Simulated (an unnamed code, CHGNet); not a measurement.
For 1T (CdI2-type) ZrTe₂, the machine-learned potential CHGNet-r²SCAN (trained on r²SCAN data) gives:

| Quantity | Value |
|---|---|
| lattice constant a | 4.236 Å |
| lattice parameter c | 6.143 Å |

### Question
What does HSE06 in the unnamed code (plane waves, PAW) give for the same quantities?

### Answer

- lattice constant a: 3.986 Å (falls by 5.9 %)
- lattice parameter c: 7.064 Å (increases by 15 %)

Changes are worked out from the printed values.

Unless a cell is named, each level is at its own relaxed cell (CHGNet-r²SCAN 31.82, HSE06 32.41 Å³/atom).

Caveats: the cell comes from a level without a dispersion term, which matters for the spacing of layers, chains or molecules (HSE06); the cell has another shape than the first-principles one, perhaps another minimum in the same group (CHGNet-r²SCAN); the relaxation could not lower the start's symmetry, so the cell can be a saddle point above a distorted one (CHGNet-r²SCAN, HSE06). The unnamed code's density-functional and Hartree–Fock values are scalar-relativistic unless marked +SOC, with PAW data made under PBE.

The unnamed code is a first-principles code.
